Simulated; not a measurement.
Job for the program: R-CCSD(T)/cc-pVTZ on C4H6 (SMILES C=CC=C), a point of a torsion scan.

Input:
```yaml
crystal:
  periodic: [false, false, false]
  atoms:
    - {symbol: C, position_ang: [1.28111734, 1.12452724, 0.66036453]}
    - {symbol: C, position_ang: [0.49556536, 0.06432847, 0.52741823]}
    - {symbol: C, position_ang: [-0.50934951, -0.06182738, -0.51722117]}
    - {symbol: C, position_ang: [-0.75378798, -1.19475193, -1.16184648]}
    - {symbol: H, position_ang: [1.15761261, 1.99915287, 0.04232312]}
    - {symbol: H, position_ang: [2.06118887, 1.16863530, 1.40083718]}
    - {symbol: H, position_ang: [0.66236800, -0.81490180, 1.13728582]}
    - {symbol: H, position_ang: [-0.98132935, 0.85842460, -0.83837218]}
    - {symbol: H, position_ang: [-1.45655975, -1.24920382, -1.97544210]}
    - {symbol: H, position_ang: [-0.27116896, -2.11764950, -0.88337988]}
basis:
  gaussian:
    orbitals: cc-pVTZ
magnetization: {spin_polarized: false}
correlation: {method: ccsd_t, electrons: outside_noble_gas}
scf: {lower_state_search: off}
```

The head of its log:

```
WARN dft: RAYON_NUM_THREADS=2 ignored (pool sized by the plan → 2); use --threads N
Functional definition: HF
these checks for a lower state are left out or cut short: stability, starts, cluster_reference, orbital_swaps, neighbouring_geometries, increment
integrals: 0.86 GiB planned
1154 factors; integrals over basis functions are off by at most 7.7e-4 eV
mean field: 0.53 GiB planned
mean field evaluation 1: about -4214.3166 eV, gradient 3.1e1 eV
mean field evaluation 2: about -4214.3207 eV, gradient 3.1e1 eV
mean field evaluation 4: about -4217.0148 eV, gradient 3.0e0 eV
mean field evaluation 8: about -4217.0455 eV, gradient 1.1e-4 eV
mean field -4217.04545641 eV, -154.9735621072 hartree, gradient 1.6e-6 eV, S^2 0.000000; 0 other end points of the search recorded, 0 dependent functions left out
4 core orbitals not correlated
reference -4217.04545641 eV, -154.9735621072 hartree; 11, 11 occupied and 189, 189 virtual orbitals, 1154 factors
```

**Question.** Predict the final total energy.

**Answer.** -155.6907 hartree (reference determinant -154.9736, T1 diagnostic 0.011).
